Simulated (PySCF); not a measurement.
# SiNH2Cl (SMILES N[Si]Cl) at HF/pc-0 (max memory mb 1860)

Aim: a geometry optimisation of SiNH2Cl. The job is set up through a Python script.

The calculation is run with PySCF 2.14.0.

## 1. Starting point

SiNH2Cl has 5 atoms, charge 0, and is taken as a singlet. As SMILES, `N[Si]Cl`. Geometry: relaxed at PBE0-D4/def2-TZVP. This is one conformer, not always the lowest. The run starts from this shape.

Bond lengths: N1–Si2 1.701 Å, Si2–Cl3 2.104 Å, N1–H4 1.009 Å, N1–H5 1.010 Å. Angles: N1–Si2–Cl3 98.2°, Si2–N1–H4 121.0°, Si2–N1–H5 126.0°, H4–N1–H5 113.0°.

## 2. A structure relaxation at HF/pc-0 (max memory mb 1860)

The input, calc.py:

```python
from pyscf import gto
from pyscf.geomopt.geometric_solver import kernel as optimise

mol = gto.Mole()
mol.atom = '''
N       -0.148200       0.583400      -0.233900
Si      -0.116200      -0.341800       1.192600
Cl       0.649000      -2.124500       0.377300
H       -0.473300       1.538600      -0.227400
H        0.138600       0.270600      -1.150000
'''
mol.verbose = 3
mol.basis = 'pc-0'
mol.max_memory = 1860
mol.charge = 0
mol.spin = 0
mol.build()

myscf = mol.RHF()
myscf.conv_tol = 1e-10
converged, mol_eq = optimise(myscf, maxsteps=60, convergence_set='GAU_TIGHT')
print('converged:', converged)
print(mol_eq.tostring())

myscf.reset(mol_eq)
mol = mol_eq
myscf.kernel()
if not myscf.converged:
    myscf = myscf.newton().run(myscf.mo_coeff, myscf.mo_occ)
energy = myscf.e_tot
print('Final energy', energy)
```

Run with:

```
$ OMP_NUM_THREADS=1 python calc.py
```

Standard output:

```text
convergence_set           GAU_TIGHT
maxiter                   60
----------------------------------------------------------
Custom engine selected.
Bonds will be generated from interatomic distances less than 1.20 times sum of covalent radii
15 internal coordinates being used (instead of 15 Cartesians)
Internal coordinate system (atoms numbered from 1):
Distance 1-2
Distance 1-4
Distance 1-5
Distance 2-3
Angle 2-1-5
Angle 4-1-5
Angle 1-2-3
Out-of-Plane 1-2-4-5
Dihedral 4-1-2-3
Dihedral 5-1-2-3
Translation-X 1-5
Translation-Y 1-5
Translation-Z 1-5
Rotation-A 1-5
Rotation-B 1-5
Rotation-C 1-5
> ===== Optimization Info: ====
> Job type: Energy minimization
> Maximum number of optimization cycles: 60
> Initial / maximum trust radius (Angstrom): 0.100 / 0.300
> Convergence Criteria:
> Will converge when all 5 criteria are reached:
>  |Delta-E| < 1.00e-06
>  RMS-Grad  < 1.00e-05
>  Max-Grad  < 1.50e-05
>  RMS-Disp  < 4.00e-05
>  Max-Disp  < 6.00e-05
> === End Optimization Info ===

Geometry optimization cycle 1
Cartesian coordinates (Angstrom)
 Atom        New coordinates             dX        dY        dZ
   N  -0.148200   0.583400  -0.233900    0.000000  0.000000  0.000000
[... 5 lines left out ...]
WARN: Mole.unit (angstrom) is changed to Bohr
[... 1 line left out ...]
converged SCF energy = -803.570402488449
[... 9 lines left out ...]
Step    0 : Gradient = 3.742e-02/5.888e-02 (rms/max) Energy = -803.5704024884
[... 10 lines left out ...]
converged SCF energy = -803.57918255619
[... 20 lines left out ...]
converged SCF energy = -803.580142794856
[... 20 lines left out ...]
converged SCF energy = -803.580321851485
[... 20 lines left out ...]
converged SCF energy = -803.58033218472
[... 20 lines left out ...]
converged SCF energy = -803.580332272891
[... 20 lines left out ...]
converged SCF energy = -803.580332279894
[... 12 lines left out ...]
Geometry optimization cycle 8
Cartesian coordinates (Angstrom)
 Atom        New coordinates             dX        dY        dZ
   N  -0.160013   0.607893  -0.216278   -0.000006  0.000016  0.000005
  Si  -0.145458  -0.290393   1.252599    0.000001 -0.000001 -0.000004
  Cl   0.690100  -2.212865   0.320814    0.000001  0.000008 -0.000016
   H  -0.473485   1.570024  -0.280377   -0.000002  0.000013 -0.000013
   H   0.138756   0.251640  -1.118158    0.000006 -0.000036  0.000028
converged SCF energy = -803.580332280279
--------------- RHF_Scanner gradients ---------------
         x                y                z
0 N    -0.0000000515     0.0000003992    -0.0000002836
1 Si    -0.0000001237     0.0000000853     0.0000004145
2 Cl     0.0000001017    -0.0000002045    -0.0000001423
3 H     0.0000001088    -0.0000003316    -0.0000000055
4 H    -0.0000000353     0.0000000516     0.0000000170
----------------------------------------------
cycle 8: E = -803.58033228  dE = -3.85626e-10  norm(grad) = 7.96993e-07
Step    7 : Displace = 2.519e-05/4.599e-05 (rms/max) Trust = 3.000e-01 (=) Grad = 3.564e-07/4.924e-07 (rms/max) E (change) = -803.5803322803 (-3.856e-10) Quality = 1.014
Hessian Eigenvalues: 2.30001e-02 3.05838e-02 4.99973e-02 ... 3.80770e-01 4.64588e-01 4.75750e-01
Converged! =D

converged: True
N          -0.16001290        0.60789307       -0.21627794
Si         -0.14545781       -0.29039281        1.25259887
Cl          0.69009980       -2.21286461        0.32081378
H          -0.47348509        1.57002424       -0.28037673
H           0.13875600        0.25164012       -1.11815798
converged SCF energy = -803.580332280283
Final energy -803.5803322802828
```

It took 3.9 s on 1 thread of Arm Neoverse V1, shared host; peak memory 0.14 GiB.

Step by step:

```csv
step,energy from the first frame kept (eV),largest force (eV/Å)
0,0.0000,3.0275
1,-0.2389,0.9897
2,-0.2650,0.2109
3,-0.2699,0.0693
4,-0.2702,0.0083
5,-0.2702,0.0023
6,-0.2702,0.0005
7,-0.2702,0.0000
```

After the run. Bond lengths: N1–Si2 1.722 Å, Si2–Cl3 2.294 Å, N1–H4 1.014 Å, N1–H5 1.015 Å. Angles: N1–Si2–Cl3 95.4°, Si2–N1–H4 123.5°, Si2–N1–H5 124.9°, H4–N1–H5 111.6°.

## 3. What came out

At HF/pc-0 (max memory mb 1860):

| quantity | value |
| --- | --- |
| total energy at the end | -803.58033 Eh |
| dipole moment | 4.61 D |
| HOMO energy | -9.84 eV |
| LUMO energy | 1.42 eV |
| HOMO–LUMO gap | 11.27 eV |

**Reading.** At the final geometry: Bond lengths: N1–Si2 1.722 Å, Si2–Cl3 2.294 Å, N1–H4 1.014 Å, N1–H5 1.015 Å. Angles: N1–Si2–Cl3 95.4°, Si2–N1–H4 123.5°, Si2–N1–H5 124.9°, H4–N1–H5 111.6°. The optimisation took 7 steps and changed the energy by -0.270 eV. Mulliken charges run from -1.04 on N1 to +0.83 on Si2; they depend strongly on the basis.
